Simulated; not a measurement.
Compare A (`CC(F)=C=N`) with its isomer B (`NC1=C(F)C1`).

Computed with an electronic-structure code on PBE0-D4/def2-TZVP structures; ΔE is electronic, products minus reactants. CCSD(T)/CBS is the MP2 limit (def2-TZVPP, def2-QZVPP) plus CCSD(T) − MP2 in def2-TZVPP, frozen cores. Functionals use def2-TZVPP. Each species was taken in one conformer, which may not be the lowest.

Task: Which is lower in electronic energy at CCSD(T)/CBS, and by how much? (Best estimate.)

Result: The calculation gave: A, by 26.8 kcal/mol.

Task: Give E(B) − E(A) in kcal/mol with PBE-D4, MP2/def2-TZVPP, CCSD(T)/def2-SVP, PBE0-D4, HF/def2-TZVPP, BLYP-D4, B2PLYP. (Best estimate.)

Result: the program gave: PBE-D4 24.9, MP2/def2-TZVPP 24.2, CCSD(T)/def2-SVP 26.4, PBE0-D4 23.3, HF/def2-TZVPP 30.4, BLYP-D4 31.1, B2PLYP 28.3. None reverses the order clearly.

Task: Does the order hold for the free energy at 298.15 K (harmonic terms from PBE0-D4)? (Best estimate.)

Result: the program gave: Yes: G(B) − G(A) = +27.8 kcal/mol, for one conformer each.

Largest T1 diagnostic: 0.013.

In def2-TZVPP, CCSD(T) changes the Hartree–Fock value by −2.7 kcal/mol (the triples alone add +0.2 kcal/mol) and MP2 changes it by −6.1 kcal/mol. From r2SCAN to r2SCAN0 (25 % exact exchange), in def2-TZVPP and without D4, E(B) − E(A) moves by −2.4 kcal/mol.

Wall-clock times of runs on species here (9 atoms): BLYP-D4/def2-TZVPP single point (2 runs), 2 to 2.2 s each; PBE0-D4/def2-TZVPP single point (2 runs), 2.5 to 2.8 s each; PBE0-D4/def2-TZVP relaxation (2 runs), 26 to 37 s each; PBE0-D4/def2-TZVP vibrational analysis (2 runs), 1.9 to 2.3 min each. They ran on 2 threads of Arm Neoverse V2. The hosts were shared, and the program was a development build.
